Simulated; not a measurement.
Highest harmonic wavenumber: PBE against B3LYP (VWN5) for 6 period-3 main-group species (cm⁻¹; each level at its own relaxed geometries; where no basis is named, def2-TZVP; DFT functionals carry a dispersion term only where D3 is named).

```
species                                                     quantity   PBE  B3LYP (VWN5)  PBE − B3LYP (VWN5)
------------------------------------------------------  ------------  ----  ------------  ------------------
SiF4, singlet                                           highest mode   985          1017                 -31
BCl3, singlet                                           highest mode   938           942                  -3
SiCl4, singlet                                          highest mode   596           601                  -5
SiFCl3, singlet                                         highest mode   897           926                 -30
AlF2Cl, singlet                                         highest mode   911           940                 -29
diboron tetrachloride (SMILES ClB(Cl)B(Cl)Cl), singlet  highest mode  1116          1133                 -17
```

Over these rows PBE lies above B3LYP (VWN5) in 0 and below it in 6. Mean signed difference -19.2 cm⁻¹ (median -23.0), mean absolute 19.2 cm⁻¹. Range: -31 (SiF4, singlet) to -3 (BCl3, singlet); nearest: BCl3, singlet.

Modes are matched by rank, not by symmetry. B3LYP (VWN5) is itself an approximate functional, so these are differences between two approximations. How the rows were picked: each rests on the lowest structure that B3LYP (VWN5) found for a species, here main-group singlets alone with hydrogen on one element at most, and only if it has the bonds drawn (isomer and cluster sets apart). 6 such values of this class stand on points that pass the checks (modes over 15 cm⁻¹, clear bonding, no singlet with degenerate open orbitals and, where defined, T1 under 0.022 for singlets or 0.03 for open shells and <S²> within 0.1 of the pure value); species with a large T1 in CCSD(T) are not taken. For 6 of them PBE reaches like points (same bonds, angles within 12°, torsions within 30°, angle sums at three-coordinate atoms within 8°) that pass too. All of them are shown. Differences are taken before rounding.
